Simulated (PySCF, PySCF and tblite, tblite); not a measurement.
# C₅H₉N: a scan of ring puckering, part 3 of 4

PySCF and tblite. Atoms count from 0.

## (15) Shieldings, coordinate held at 28.6: PBE0/pcSseg-1 in chloroform

The job: settings as JSON, then the geometry in Å.

```
{"job": {"kind": "nmr", "xc": "PBE0", "basis": "pcSseg-1", "solvent": "chloroform", "every": 1, "pop": false}, "charge": 0, "multiplicity": 1}
C      2.414970    -0.033996     0.381871
C      1.125497     0.249207     0.423954
C      0.121703    -0.351535    -0.497803
C     -1.141952    -0.918306     0.178058
C     -1.691471     0.499327     0.002562
N     -0.814514     0.599777    -1.164317
H      2.814147    -0.737895    -0.330291
H      3.122343     0.418369     1.056266
H      0.751133     0.960160     1.148558
H      0.622136    -1.007039    -1.219073
H     -1.038094    -1.307222     1.189591
H     -1.648757    -1.631217    -0.461538
H     -1.444621     1.161783     0.837724
H     -2.751904     0.606707    -0.239512
H     -0.433531     1.523072    -1.364537
```

Log:

```text
coarse grid: 12072 points
cycle   1  E = -250.2302049090  dE =  7.692e-01  |g| = 3.639e-01  |ddm| = 3.373e+00
cycle   2  E = -250.2324220696  dE = -2.217e-03  |g| = 3.700e-01  |ddm| = 6.997e-01
cycle   3  E = -250.2650313249  dE = -3.261e-02  |g| = 5.060e-02  |ddm| = 3.401e-01
cycle   4  E = -250.2654268900  dE = -3.956e-04  |g| = 2.319e-02  |ddm| = 5.405e-02
cycle   5  E = -250.2655440339  dE = -1.171e-04  |g| = 4.705e-03  |ddm| = 2.215e-02
cycle   6  E = -250.2655486119  dE = -4.578e-06  |g| = 9.864e-04  |ddm| = 4.806e-03
final grid: 115384 points
cycle   7  E = -250.3014108899  dE = -3.969e-05  |g| = 8.566e-03  |ddm| = 4.010e-02
cycle   8  E = -250.3014052996  dE =  5.590e-06  |g| = 9.943e-03  |ddm| = 1.745e-02
cycle   9  E = -250.3014296646  dE = -2.436e-05  |g| = 9.702e-04  |ddm| = 9.444e-03
cycle  10  E = -250.3014298698  dE = -2.053e-07  |g| = 3.044e-04  |ddm| = 9.847e-04
cycle  11  E = -250.3014298919  dE = -2.204e-08  |g| = 7.930e-05  |ddm| = 2.563e-04
cycle  12  E = -250.3014298933  dE = -1.394e-09  |g| = 2.311e-05  |ddm| = 7.582e-05
cycle  13  E = -250.3014298934  dE = -1.293e-10  |g| = 4.776e-06  |ddm| = 2.217e-05
converged SCF energy = -250.3014298934

GIAO shielding tensors (ppm)
atom      isotropic    diamagn.    paramagn.     s11        s22        s33       span
  0 C       63.324     253.898    -190.574    -50.199     78.578    161.594    211.793
  1 C       40.983     255.369    -214.386    -86.071     42.529    166.489    252.561
  2 C      117.945     245.546    -127.601    101.098    118.668    134.070     32.972
  3 C      154.965     249.505     -94.540    134.672    161.226    168.998     34.327
  4 C      137.854     249.043    -111.190    111.649    133.407    168.505     56.856
  5 N      210.083     322.026    -111.943    158.959    220.063    251.229     92.271
  6 H       26.120      31.031      -4.910     22.699     25.465     30.197      7.498
  7 H       26.175      29.084      -2.909     23.211     25.227     30.088      6.877
  8 H       24.633      31.922      -7.289     21.793     22.961     29.145      7.351
  9 H       27.862      32.216      -4.353     23.469     27.182     32.936      9.467
 10 H       30.249      30.312      -0.064     26.337     28.231     36.178      9.841
 11 H       28.877      30.609      -1.732     26.361     26.707     33.561      7.200
 12 H       27.730      30.780      -3.050     24.602     26.787     31.800      7.198
 13 H       28.445      29.062      -0.617     24.567     25.686     35.080     10.513
 14 H       30.845      33.370      -2.525     25.395     26.942     40.199     14.805
```

It took 7.7 s on 1 thread of AMD EPYC 9R45, shared host; peak memory 0.76 GiB.

Key values: HOMO -6.71 eV, LUMO 0.20 eV; dipole 1.42 D.

## (16) Couplings, coordinate held at -33.9: B3LYP/6-31G*+pcJ-1

The job: settings as JSON, then the geometry in Å.

```
{"job": {"kind": "j", "xc": "B3LYP", "basis": {"default": "6-31G*", "H": "pcJ-1"}, "nuclei": ["H"], "every": 2, "pop": false}, "charge": 0, "multiplicity": 1}
C      2.545937    -0.370433     0.014508
C      1.395209     0.142403     0.413241
C      0.103962    -0.059474    -0.288112
C     -1.109839    -0.554130     0.516170
C     -1.873383     0.245494    -0.537714
N     -0.742559     1.200142    -0.558063
H      2.617814    -0.973870    -0.875263
H      3.461219    -0.211488     0.558495
H      1.348243     0.745674     1.311845
H      0.228662    -0.587417    -1.229985
H     -1.162510    -0.092767     1.497766
H     -1.271793    -1.631799     0.597591
H     -2.844173     0.672663    -0.270511
H     -1.943041    -0.259994    -1.497202
H     -0.754918     1.755682     0.292563
```

Log:

```text
coarse grid: 12072 points
cycle   1  E = -250.6174583298  dE =  7.208e-01  |g| = 4.436e-01  |ddm| = 3.262e+00
cycle   2  E = -250.6103427479  dE =  7.116e-03  |g| = 4.898e-01  |ddm| = 9.811e-01
cycle   3  E = -250.6703508099  dE = -6.001e-02  |g| = 7.405e-02  |ddm| = 5.276e-01
cycle   4  E = -250.6713390778  dE = -9.883e-04  |g| = 2.911e-02  |ddm| = 8.239e-02
cycle   5  E = -250.6715345111  dE = -1.954e-04  |g| = 5.661e-03  |ddm| = 2.971e-02
cycle   6  E = -250.6715408195  dE = -6.308e-06  |g| = 2.120e-03  |ddm| = 6.372e-03
final grid: 115384 points
cycle   7  E = -250.6260555103  dE = -3.941e-05  |g| = 8.279e-03  |ddm| = 2.561e-02
cycle   8  E = -250.6260462702  dE =  9.240e-06  |g| = 1.034e-02  |ddm| = 1.633e-02
cycle   9  E = -250.6260730977  dE = -2.683e-05  |g| = 1.092e-03  |ddm| = 9.119e-03
cycle  10  E = -250.6260733720  dE = -2.743e-07  |g| = 3.698e-04  |ddm| = 1.261e-03
cycle  11  E = -250.6260734048  dE = -3.282e-08  |g| = 1.078e-04  |ddm| = 4.133e-04
cycle  12  E = -250.6260734077  dE = -2.870e-09  |g| = 2.610e-05  |ddm| = 1.117e-04
cycle  13  E = -250.6260734078  dE = -1.575e-10  |g| = 7.430e-06  |ddm| = 2.488e-05
converged SCF energy = -250.6260734078

Indirect spin-spin couplings (Hz)
  i      j    bonds     total        FC       PSO       DSO        SD
  6 H    7 H    2     -0.083     0.653     2.844    -3.579         -
  6 H    8 H    3     16.087    17.718     1.670    -3.302         -
  6 H   10 H    5     -0.293     0.083     0.730    -1.105         -
  6 H   14 H    5     -0.312     0.108     0.825    -1.245         -
  7 H    8 H    3     11.203    11.730     0.134    -0.662         -
  7 H    9 H    4     -0.948    -0.323     0.975    -1.600         -
  7 H   10 H    5     -0.200     0.075     0.527    -0.802         -
  7 H   11 H    5     -0.258     0.065     0.590    -0.913         -
  7 H   12 H    6      0.298     0.639     0.758    -1.099         -
  7 H   13 H    6     -0.272     0.055     0.711    -1.039         -
  7 H   14 H    5     -0.212     0.074     0.556    -0.842         -
  8 H    9 H    3      8.529     9.529     1.792    -2.792         -
  8 H   10 H    4      0.208    -0.262    -0.878     1.348         -
  8 H   11 H    4     -0.470    -0.161     0.741    -1.050         -
  8 H   12 H    5     -0.575    -0.286     0.743    -1.031         -
  8 H   14 H    4      0.308    -0.306    -1.132     1.746         -
  9 H   10 H    3      8.372     9.309     1.909    -2.846         -
  9 H   11 H    3      2.803     2.810     0.296    -0.303         -
  9 H   12 H    4     -0.512     0.209     1.469    -2.190         -
  9 H   13 H    4      0.283    -0.362    -1.265     1.910         -
  9 H   14 H    3     10.241    11.230     2.384    -3.373         -
 10 H   11 H    2     -8.486    -8.055     1.928    -2.359         -
 10 H   12 H    3      5.886     5.955     0.324    -0.392         -
 10 H   13 H    3      9.606    10.592     1.950    -2.936         -
 10 H   14 H    4      0.161    -0.436    -1.304     1.901         -
 11 H   12 H    3     -0.265     0.260     1.113    -1.638         -
 11 H   13 H    3      2.723     2.816     0.393    -0.486         -
 11 H   14 H    4     -1.671    -0.890     1.554    -2.335         -
 12 H   13 H    2     -8.625    -8.133     1.927    -2.419         -
 12 H   14 H    3      5.352     5.333     0.442    -0.423         -
 13 H   14 H    3     14.017    15.154     2.482    -3.619         -
```

It took 9.5 s on 1 thread of AMD EPYC 9R45, shared host; peak memory 0.8 GiB.

This run: HOMO -5.83 eV, LUMO 0.21 eV; dipole 1.50 D.

## (17) Couplings, coordinate held at -7.5: B3LYP/6-31G*+pcJ-1

The job: settings as JSON, then the geometry in Å.

```
{"job": {"kind": "j", "xc": "B3LYP", "basis": {"default": "6-31G*", "H": "pcJ-1"}, "nuclei": ["H"], "every": 2, "pop": false}, "charge": 0, "multiplicity": 1}
C      2.537282    -0.251791     0.186111
C      1.310767     0.178837     0.420426
C      0.119883    -0.169673    -0.400225
C     -1.096065    -0.729341     0.370128
C     -1.920100     0.364354    -0.316266
N     -0.699574     0.974386    -0.875987
H      2.757658    -0.906421    -0.640910
H      3.369309     0.030336     0.808994
H      1.115634     0.840003     1.257353
H      0.407499    -0.787224    -1.256531
H     -1.011634    -0.602062     1.447854
H     -1.369678    -1.757783     0.148012
H     -2.513898     1.003818     0.340046
H     -2.555842    -0.001037    -1.125388
H     -0.444156     1.844789    -0.422105
```

Log:

```text
coarse grid: 12072 points
cycle   1  E = -250.6324144371  dE =  7.065e-01  |g| = 4.499e-01  |ddm| = 3.292e+00
cycle   2  E = -250.6234943335  dE =  8.920e-03  |g| = 5.022e-01  |ddm| = 1.047e+00
cycle   3  E = -250.6867285781  dE = -6.323e-02  |g| = 6.813e-02  |ddm| = 5.623e-01
cycle   4  E = -250.6875661632  dE = -8.376e-04  |g| = 2.643e-02  |ddm| = 7.885e-02
cycle   5  E = -250.6877269355  dE = -1.608e-04  |g| = 5.409e-03  |ddm| = 2.889e-02
cycle   6  E = -250.6877327674  dE = -5.832e-06  |g| = 2.020e-03  |ddm| = 6.040e-03
final grid: 115384 points
cycle   7  E = -250.6420398841  dE = -3.720e-05  |g| = 7.961e-03  |ddm| = 2.889e-02
cycle   8  E = -250.6420313969  dE =  8.487e-06  |g| = 9.900e-03  |ddm| = 1.577e-02
cycle   9  E = -250.6420561857  dE = -2.479e-05  |g| = 1.223e-03  |ddm| = 8.749e-03
cycle  10  E = -250.6420565539  dE = -3.682e-07  |g| = 3.355e-04  |ddm| = 1.316e-03
cycle  11  E = -250.6420565808  dE = -2.695e-08  |g| = 9.520e-05  |ddm| = 3.721e-04
cycle  12  E = -250.6420565831  dE = -2.263e-09  |g| = 2.069e-05  |ddm| = 1.045e-04
cycle  13  E = -250.6420565832  dE = -1.122e-10  |g| = 2.731e-06  |ddm| = 2.259e-05
converged SCF energy = -250.6420565832

Indirect spin-spin couplings (Hz)
  i      j    bonds     total        FC       PSO       DSO        SD
  6 H    7 H    2      0.027     0.766     2.844    -3.583         -
  6 H    8 H    3     15.843    17.472     1.660    -3.288         -
  6 H   10 H    5     -0.263     0.046     0.585    -0.894         -
  6 H   11 H    5     -0.158    -0.030     0.226    -0.355         -
  6 H   12 H    6     -0.212     0.132     0.761    -1.106         -
  6 H   13 H    6     -0.239    -0.009     0.535    -0.765         -
  6 H   14 H    5     -0.233     0.108     0.634    -0.975         -
  7 H    8 H    3     10.926    11.444     0.115    -0.632         -
  7 H    9 H    4     -0.908    -0.277     0.993    -1.624         -
  7 H   11 H    5     -0.389    -0.026     0.689    -1.052         -
  7 H   13 H    6     -0.354    -0.001     0.778    -1.131         -
  8 H    9 H    3      8.644     9.625     1.826    -2.808         -
  8 H   10 H    4      0.183    -0.326    -0.898     1.407         -
  8 H   11 H    4     -0.595    -0.164     1.013    -1.444         -
  8 H   13 H    5     -0.153     0.308     1.051    -1.512         -
  8 H   14 H    4      0.172    -0.419    -1.081     1.672         -
  9 H   10 H    3      7.638     8.404     1.662    -2.429         -
  9 H   11 H    3      7.454     7.272    -0.030     0.212         -
  9 H   12 H    4     -1.619    -0.813     1.602    -2.408         -
  9 H   13 H    4     -1.005    -0.861     0.278    -0.422         -
  9 H   14 H    3      7.453     8.332     2.093    -2.973         -
 10 H   11 H    2    -12.237   -11.830     1.969    -2.376         -
 10 H   12 H    3     11.361    11.250     0.061     0.050         -
 10 H   13 H    3      9.266    10.086     1.702    -2.522         -
 10 H   14 H    4     -0.327    -0.011     0.506    -0.822         -
 11 H   12 H    3      2.892     3.565     1.430    -2.103         -
 11 H   13 H    3      8.304     8.222     0.115    -0.033         -
 11 H   14 H    4     -1.742    -0.840     1.828    -2.730         -
 12 H   13 H    2    -10.082    -9.610     1.919    -2.391         -
 12 H   14 H    3     10.979    10.802     0.178    -0.001         -
 13 H   14 H    3      8.428     9.382     2.137    -3.091         -
```

Wall time 9.4 s (1 thread of AMD EPYC 9R45, shared host); peak memory 0.8 GiB.

In short: HOMO -5.77 eV, LUMO 0.22 eV; dipole 1.40 D.

## (18) Couplings, coordinate held at 22.4: B3LYP/6-31G*+pcJ-1

The job: settings as JSON, then the geometry in Å.

```
{"job": {"kind": "j", "xc": "B3LYP", "basis": {"default": "6-31G*", "H": "pcJ-1"}, "nuclei": ["H"], "every": 2, "pop": false}, "charge": 0, "multiplicity": 1}
C      2.434039    -0.064353     0.365069
C      1.148379     0.231647     0.418986
C      0.122861    -0.332516    -0.504846
C     -1.125093    -0.894774     0.205705
C     -1.739582     0.485787    -0.041512
N     -0.778107     0.659415    -1.130763
H      2.821082    -0.761488    -0.359736
H      3.150508     0.368488     1.042138
H      0.780143     0.935351     1.154586
H      0.596600    -0.984959    -1.245616
H     -1.000255    -1.210985     1.238685
H     -1.607912    -1.673758    -0.374187
H     -1.611075     1.166695     0.807132
H     -2.778747     0.521885    -0.375311
H     -0.393162     1.592345    -1.252720
```

Log:

```text
coarse grid: 12072 points
cycle   1  E = -250.6344370472  dE =  7.357e-01  |g| = 4.461e-01  |ddm| = 3.279e+00
cycle   2  E = -250.6239811361  dE =  1.046e-02  |g| = 5.043e-01  |ddm| = 9.957e-01
cycle   3  E = -250.6878948228  dE = -6.391e-02  |g| = 6.654e-02  |ddm| = 5.410e-01
cycle   4  E = -250.6886780104  dE = -7.832e-04  |g| = 2.766e-02  |ddm| = 8.046e-02
cycle   5  E = -250.6888548957  dE = -1.769e-04  |g| = 6.244e-03  |ddm| = 3.056e-02
cycle   6  E = -250.6888624215  dE = -7.526e-06  |g| = 2.776e-03  |ddm| = 6.986e-03
final grid: 115384 points
cycle   7  E = -250.6433062387  dE = -3.579e-05  |g| = 8.135e-03  |ddm| = 2.562e-02
cycle   8  E = -250.6432928157  dE =  1.342e-05  |g| = 1.095e-02  |ddm| = 1.632e-02
cycle   9  E = -250.6433228963  dE = -3.008e-05  |g| = 1.598e-03  |ddm| = 9.447e-03
cycle  10  E = -250.6433235546  dE = -6.583e-07  |g| = 3.197e-04  |ddm| = 1.664e-03
cycle  11  E = -250.6433235780  dE = -2.343e-08  |g| = 8.654e-05  |ddm| = 3.906e-04
cycle  12  E = -250.6433235797  dE = -1.714e-09  |g| = 2.888e-05  |ddm| = 1.083e-04
cycle  13  E = -250.6433235799  dE = -2.021e-10  |g| = 8.162e-06  |ddm| = 3.319e-05
converged SCF energy = -250.6433235799

Indirect spin-spin couplings (Hz)
  i      j    bonds     total        FC       PSO       DSO        SD
  6 H    7 H    2      0.163     0.890     2.841    -3.568         -
  6 H    8 H    3     15.955    17.580     1.639    -3.265         -
  6 H   10 H    5     -0.155     0.071     0.392    -0.618         -
  6 H   11 H    5     -0.416    -0.211     0.432    -0.637         -
  6 H   12 H    6     -0.325     0.031     0.709    -1.065         -
  7 H    8 H    3     11.015    11.537     0.087    -0.609         -
  7 H    9 H    4     -1.045    -0.419     1.011    -1.637         -
  7 H   11 H    5     -0.424    -0.010     0.848    -1.263         -
  7 H   12 H    6     -0.226    -0.039     0.350    -0.537         -
  8 H    9 H    3      9.585    10.569     1.822    -2.806         -
  8 H   11 H    4     -0.761    -0.233     1.255    -1.784         -
  8 H   12 H    5      0.640    -0.079    -1.610     2.329         -
  8 H   13 H    5     -0.492    -0.131     0.860    -1.222         -
  9 H   10 H    3      0.856     1.392     1.237    -1.773         -
  9 H   11 H    3      8.157     8.013    -0.018     0.161         -
  9 H   12 H    4     -1.378    -0.572     1.608    -2.414         -
  9 H   13 H    4      0.797     1.403     1.346    -1.952         -
  9 H   14 H    3      0.357     0.948     1.424    -2.015         -
 10 H   11 H    2    -10.631   -10.174     2.034    -2.490         -
 10 H   12 H    3      7.543     7.466     0.098    -0.020         -
 10 H   13 H    3      1.059     1.650     1.287    -1.877         -
 10 H   14 H    4      6.131     6.868     1.691    -2.428         -
 11 H   12 H    3      9.541    10.417     1.827    -2.703         -
 11 H   13 H    3      8.690     8.661     0.156    -0.127         -
 11 H   14 H    4     -1.835    -0.954     1.935    -2.816         -
 12 H   13 H    2     -6.377    -5.941     1.872    -2.307         -
 12 H   14 H    3      8.703     8.693     0.335    -0.325         -
 13 H   14 H    3      0.387     1.042     1.510    -2.165         -
```

Wall time 9.5 s (1 thread of AMD EPYC 9R45, shared host); peak memory 0.8 GiB.

Key values: HOMO -6.03 eV, LUMO 0.32 eV; dipole 1.08 D.

## (19) Couplings, coordinate held at -22: B3LYP/6-31G*+pcJ-1

The job: settings as JSON, then the geometry in Å.

```
{"job": {"kind": "j", "xc": "B3LYP", "basis": {"default": "6-31G*", "H": "pcJ-1"}, "nuclei": ["H"], "every": 2, "pop": false}, "charge": 0, "multiplicity": 1}
C      2.548663    -0.327709     0.084369
C      1.367888     0.164074     0.414387
C      0.110864    -0.090087    -0.333614
C     -1.098924    -0.634279     0.453605
C     -1.915886     0.292163    -0.448165
N     -0.709331     1.110525    -0.705993
H      2.677062    -0.956573    -0.781065
H      3.433266    -0.122320     0.662887
H      1.265622     0.796425     1.288714
H      0.296838    -0.664459    -1.243363
H     -1.090082    -0.298811     1.488897
H     -1.291393    -1.705404     0.411929
H     -2.764554     0.819624    -0.010495
H     -2.222360    -0.185240    -1.379087
H     -0.607460     1.823368     0.011411
```

Log:

```text
coarse grid: 12072 points
cycle   1  E = -250.6292540693  dE =  7.117e-01  |g| = 4.473e-01  |ddm| = 3.272e+00
cycle   2  E = -250.6214117394  dE =  7.842e-03  |g| = 4.957e-01  |ddm| = 1.018e+00
cycle   3  E = -250.6830561350  dE = -6.164e-02  |g| = 6.982e-02  |ddm| = 5.487e-01
cycle   4  E = -250.6839313020  dE = -8.752e-04  |g| = 2.725e-02  |ddm| = 7.859e-02
cycle   5  E = -250.6841014685  dE = -1.702e-04  |g| = 5.450e-03  |ddm| = 2.832e-02
cycle   6  E = -250.6841073084  dE = -5.840e-06  |g| = 2.063e-03  |ddm| = 6.072e-03
final grid: 115384 points
cycle   7  E = -250.6384572879  dE = -4.005e-05  |g| = 7.960e-03  |ddm| = 2.779e-02
cycle   8  E = -250.6384488265  dE =  8.461e-06  |g| = 9.909e-03  |ddm| = 1.570e-02
cycle   9  E = -250.6384735395  dE = -2.471e-05  |g| = 1.232e-03  |ddm| = 8.738e-03
cycle  10  E = -250.6384739112  dE = -3.717e-07  |g| = 3.501e-04  |ddm| = 1.364e-03
cycle  11  E = -250.6384739407  dE = -2.952e-08  |g| = 9.796e-05  |ddm| = 3.872e-04
cycle  12  E = -250.6384739431  dE = -2.384e-09  |g| = 2.137e-05  |ddm| = 1.062e-04
cycle  13  E = -250.6384739432  dE = -1.177e-10  |g| = 2.371e-06  |ddm| = 2.162e-05
converged SCF energy = -250.6384739432

Indirect spin-spin couplings (Hz)
  i      j    bonds     total        FC       PSO       DSO        SD
  6 H    7 H    2      0.032     0.774     2.845    -3.586         -
  6 H    8 H    3     15.953    17.583     1.667    -3.297         -
  6 H   10 H    5     -0.285     0.063     0.675    -1.023         -
  6 H   14 H    5     -0.322     0.074     0.768    -1.163         -
  7 H    8 H    3     11.098    11.620     0.123    -0.645         -
  7 H    9 H    4     -0.880    -0.251     0.981    -1.610         -
  7 H   10 H    5     -0.163     0.093     0.480    -0.736         -
  7 H   11 H    5     -0.304     0.033     0.622    -0.959         -
  7 H   12 H    6      0.190     0.513     0.715    -1.038         -
  7 H   13 H    6     -0.348    -0.011     0.742    -1.080         -
  7 H   14 H    5     -0.164     0.099     0.509    -0.772         -
  8 H    9 H    3      8.520     9.509     1.810    -2.799         -
  8 H   10 H    4      0.200    -0.303    -0.923     1.426         -
  8 H   11 H    4     -0.527    -0.164     0.859    -1.223         -
  8 H   12 H    5     -0.378    -0.175     0.515    -0.718         -
  8 H   14 H    4      0.276    -0.370    -1.202     1.848         -
  9 H   10 H    3      8.896     9.771     1.820    -2.695         -
  9 H   11 H    3      4.716     4.619     0.122    -0.025         -
  9 H   12 H    4     -1.723    -0.955     1.533    -2.302         -
  9 H   13 H    4     -0.343    -0.615    -0.549     0.822         -
  9 H   14 H    3     10.818    11.801     2.329    -3.312         -
 10 H   11 H    2    -10.300    -9.870     1.953    -2.382         -
 10 H   12 H    3      8.388     8.367     0.201    -0.180         -
 10 H   13 H    3     10.602    11.528     1.860    -2.787         -
 10 H   14 H    4     -0.255    -0.395    -0.450     0.590         -
 11 H   12 H    3      0.497     1.079     1.244    -1.827         -
 11 H   13 H    3      5.037     5.034     0.249    -0.246         -
 11 H   14 H    4     -1.854    -1.004     1.671    -2.520         -
 12 H   13 H    2     -9.843    -9.348     1.936    -2.432         -
 12 H   14 H    3      8.208     8.091     0.273    -0.157         -
 13 H   14 H    3     12.499    13.573     2.377    -3.451         -
```

Run time: 9.6 s. Hardware: 1 thread of AMD EPYC 9R45, shared host; peak memory 0.8 GiB.

In short: HOMO -5.82 eV, LUMO 0.20 eV; dipole 1.48 D.

[end of part 3 of 4]
